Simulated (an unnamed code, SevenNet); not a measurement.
Elastic constant C12 (GPa) of 36 elemental solids other than molecular ones, computed with the machine-learned potential SevenNet-l3i5 (trained on PBE and PBE+U data) and with PBE (unnamed code, PAW). The set holds measured phases with no doubt noted on the run or the magnetic state but for the caveats below. 7 more of the class have both values but aren't in it, for one of these reasons: built or high-temperature cells, doubts on the run or the magnetic state, unlike cells, values of zero, layered or molecular crystals. Solids without a value at one level (not run, failed, or a magnetic order lost), or held back for tests, aren't counted.

Every twentieth of the way through the set, in order of the shift (worked out from unrounded values):

| solid | SevenNet-l3i5 | PBE | shift (%) |
|---|---|---|---|
| hcp Be | 125 | 21.2 | -83 |
| diamond | 271 | 125 | -54 |
| body-centred tetragonal In | 38.7 | 24.1 | -38 |
| α-phase Ga | 41.6 | 26.3 | -37 |
| hcp Os | 328 | 220 | -33 |
| hcp Ti | 111 | 82.7 | -25 |
| fcc Ir | 300 | 229 | -24 |
| hcp Hf | 88.6 | 69.5 | -22 |
| hcp Tc | 265 | 219 | -17.4 |
| hcp Re | 313 | 266 | -14.9 |
| fcc Cu | 141 | 123 | -13.2 |
| hcp Cd | 43.7 | 38.4 | -12.2 |
| hcp Y | 27.7 | 25.0 | -9.6 |
| fcc Pb | 37.3 | 35.7 | -4.4 |
| hcp Tl | 25.4 | 24.4 | -4.1 |
| fcc Pt | 224 | 219 | -2.1 |
| fcc Pd | 147 | 152 | +3.4 |
| hcp Sc | 33.6 | 37.7 | +12.2 |
| fcc Sr | 7.96 | 9.82 | +23 |
| white tin (β-Sn) | 33.2 | 55.7 | +68 |
| hcp Co | 64.4 | 169 | +163 |

The shift from SevenNet-l3i5 to PBE has a median of -13.8 %, and eight in ten lie between -42 % and +20 %; PBE is the larger in 8 of 36. Each level is at its own cell, so the shift holds the change of volume too.

The unnamed code's runs of these crystals have no spin polarisation, but for bcc Fe, hcp Co, fcc Ni.

Density-functional runs with spin start from parallel moments for bcc Fe, parallel moments for hcp Co, parallel moments for fcc Ni.

Spin–orbit coupling is left out, also for the solids with elements from indium on (body-centred tetragonal In, fcc Pt, hcp Os, bcc Ba, white tin (β-Sn), double-hcp La, hcp Tl, fcc Ir, hcp Re, hcp Hf and 3 more); its size isn't shown.

Each level is taken at its own relaxed cell. The unnamed code's density-functional and Hartree–Fock values are scalar-relativistic unless marked +SOC, with PAW data made under PBE.
